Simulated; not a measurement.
# What a trial cell of RhSe relaxes into

Method: DFT PBE, scalar-relativistic, plane waves, PAW. Cutoff 420 eV, Γ-centred k mesh, Gaussian smearing, no spin polarisation in the final step.

RhSe was placed on the rock salt structure type (Fm-3m, No. 225), with Rh in place of Na, Se in place of Cl, at a guessed volume.

```
CELL_PARAMETERS angstrom
0.00000 2.52458 2.52458
2.52458 0.00000 2.52458
2.52458 2.52458 0.00000
ATOMIC_POSITIONS crystal
Rh 0.00000 0.00000 0.00000
Se 0.50000 0.50000 0.50000
```

Steps on the 6×6×6 mesh (2 atoms). 4 of 4 steps are shown, and the free energy counts from the last. Trial steps that were taken back and renewals of the plane-wave basis can be among the rows.

```
step  ΔF (meV/atom) V (Å³/atom) P (GPa)
   1           36.7        16.09    10.98
   2            2.2        17.51    -1.98
   3            0.4        17.28    -0.27
   4            0.0        17.28    -0.28
```

A final relaxation ran on a 18×18×18 mesh. The relaxed crystal, Fm-3m (No. 225):

Space group Fm-3m (No. 225). a = 5.174 Å, b = 5.174 Å, c = 5.174 Å, α = 90.00°, β = 90.00°, γ = 90.00°
| atom | site | symmetry | x | y | z |
| --- | --- | --- | --- | --- | --- |
| Rh | 4a | m-3m | 0.0000 | 0.0000 | 0.0000 |
| Se | 4b | m-3m | 0.5000 | 0.0000 | 0.0000 |

- Volume per atom: 17.31 Å³
- Density: 8.72 g/cm³
- Energy over the elements: 0.00 eV/atom
- Gap on the 18×18×18 mesh: 0 eV (a metal)

Energies over the elements count from the elements' standard structures at the same level, with no empirical corrections.

The final run used a 18×18×18 mesh on its 2-atom cell and 0.10 eV smearing. The k mesh leaves about 4 meV/atom of noise in metals.

Symmetry constrained the relaxation, so the result can be a saddle point.

Cost: 3 runs of about 0.56 core-minutes in all, on Arm Neoverse V1 (shared hosts).